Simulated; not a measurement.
Reactions of C3H5NO (`NC=C1CO1`).

Isolated molecules relaxed with PBE0-D4/def2-TZVP; ΔE leaves out vibrations. CBS: MP2 limit from def2 TZ/QZ plus the TZ coupled-cluster correction, frozen cores. This one scheme is used for every species, atoms too. Double bonds are as drawn, so ΔE can hold a change between cis and trans. DFT in def2-TZVPP. B3LYP here is the variant with VWN-RPA as its local correlation; programs differ in this. Open shells (•) are unrestricted, without spin–orbit coupling. Spin–orbit coupling would lower the free atoms: a little for C, O. One conformer a species, not always the lowest.

```tsv
reaction	ωB97X-V (kcal/mol)	PBE-D4 (kcal/mol)	CCSD/CBS(def2) (kcal/mol)	B3LYP-D4 (kcal/mol)
`N/C=C1/CO1` → 3 C• + 5 H• + N• + O•	967.9	1007.8	942.2	967.6
`N/C=C1/CO1` → `COC1=NC1`	0.3	3.2	1.3	1.7
`N/C=C1/CO1` → `COC=C=N`	1.5	1.6	0.2	-2.8
`N/C=C1/CO1` → `C1=NCOC1`	-32.5	-26.6	-32.9	-29.8
`N/C=C1/CO1` → `OC1=CNC1`	-4.1	-3.0	-5.7	-2.5
`N/C=C1/CO1` → `COC#CN`	15.5	17.1	12.8	12.2
`N/C=C1/CO1` → `NC1=COC1`	-3.5	-2.1	-4.1	-2.1
`N/C=C1/CO1` → `CC(=N)C=O`	-34.4	-31.1	-36.2	-35.9
`N/C=C1/CO1` → `NC#CCO`	-1.4	0.3	-6.1	-4.5
`N/C=C1/CO1` + H₂ → `C=C1CO1` + NH₃	-20.3	-18.3	-22.2	-19.9
```

(1) Give the CCSD(T)/CBS values in the same order. (Best estimate.)

Largest T1 diagnostic: 0.014, for `CC(=N)C=O`.

Results:

(1) The calculation gave: 961.9, 1.1, 0.3, -32.3, -5.8, 13.8, -4.1, -36.3, -5.2, -21.2 kcal/mol.

Wall times of runs on species here (2 to 10 atoms): PBE0-D4/def2-TZVPP single point (12 runs), 0.05 to 3.7 s each; B3LYP-D4/def2-TZVPP single point (12 runs), 0.1 to 6 s each; PBE0-D4/def2-TZVP relaxation (12 runs), 0.15 to 44 s each; PBE0-D4/def2-TZVP vibrational analysis (12 runs), 0.15 s to 3 min each. They ran on 2 threads of various AMD EPYC, Arm Neoverse and Intel Xeon processors (where recorded). Some hosts were shared, and the program was a development build.
